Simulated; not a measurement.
Basis-set extrapolation for C₃H₆OS (`OC1CCS1`) (PBE0-D4/def2-TZVP geometry, frozen core). Multiplicity 1, RHF reference.

```
                      def2-TZVPP   def2-QZVPP
                 HF  -589.547397  -589.567472
    MP2 correlation    -0.920911    -0.988242
CCSD(T) correlation    -1.002568      not run
```

Energies in hartree. Use E(X) = E(∞) + A·exp(−7.88·√X) for Hartree–Fock and E(X) = E(∞) + B·X^(−2.97) for correlation, with X = 3 and 4, and add CCSD(T) minus MP2 of the smaller set to the MP2 limit.

Q: What is the CCSD(T) energy at the basis-set limit?

A: HF limit: -589.567472 + (-0.020075) × 0.13774 = -589.57024. MP2 limit: -0.988242 + (-0.067331) × 0.74074 = -1.03812. Higher-order term: -1.002568 − (-0.920911) = -0.08166. Total: -590.69002 hartree, 367.7 kJ/mol below CCSD(T)/def2-TZVPP.

Wall times of runs on this molecule (11 atoms): PBE0-D4/def2-TZVPP single point, 2.9 s; CCSD(T)/def2-TZVPP single point, 2.5 min. They ran on 4 threads of Arm Neoverse V1. The hosts were shared with other jobs. The program was a development build.
